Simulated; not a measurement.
Reading a saddle point

A first-order saddle point of CH$_{3}$NOS, singlet, PBE0-D4/def2-TZVP, with one imaginary mode of 1921i cm⁻¹:

H1  (-0.817, -1.326, -0.095)
N2  (-0.356, -0.681, 0.971)
C3  (-0.005, 0.000, -0.082)
S4  (0.900, 1.484, -0.132)
O5  (-0.443, -0.611, -1.119)
H6  (-0.148, -0.438, 1.927)
H7  (0.870, 1.572, -1.471)
(Å)

Program: an electronic-structure code. Basis: def2-TZVPP and def2-QZVPP. Cores are frozen in the correlated methods. Extrapolation: Hartree–Fock as exp(−7.88 √X), correlation as X^−2.97.

Q: Which contacts change along the imaginary mode, and what lies on either side? (A judgement: the text doesn't fix the answer.)

A: The calculation gives: The step is CH₃NOS ([NH2][C]([O])[SH]) → CH₃NOS ([NH][C]([OH])[SH]). Shortening one way: H1–O5; lengthening the same way: H1–N2.
| pair | one side (Å) | saddle (Å) | other side (Å) |
| --- | --- | --- | --- |
| H1–O5 | 2.51 | 1.30 | 0.97 |
| H1–N2 | 1.00 | 1.33 | 2.26 |

Q: Which side is lower, and how far does the saddle lie above each? (Judge from chemistry; the value comes from the calculation.)

A: By the calculation: The side with H1–N2 short is lower by 14.06 kcal/mol; the saddle lies 48.05 kcal/mol above it and 33.99 kcal/mol above the other (CCSD(T) at an estimated basis limit (MP2 extrapolated from triple and quadruple zeta, plus CCSD(T) − MP2 in triple zeta); electronic energies).

T1 diagnostic: at most 0.018.

Labels in which every atom is bracketed show which atoms are joined, not bond orders.

For scale, one of the runs: CCSD(T)/def2-TZVPP, 177 basis functions, launched by `dft run in.yaml --threads 2 --pin off --events-out ev --progress --plain --max-ram 4352MiB`. The run took 44 s on 2 CPU threads of an Arm Neoverse V1 (shared host), with 1.7 GiB of host memory at its peak.
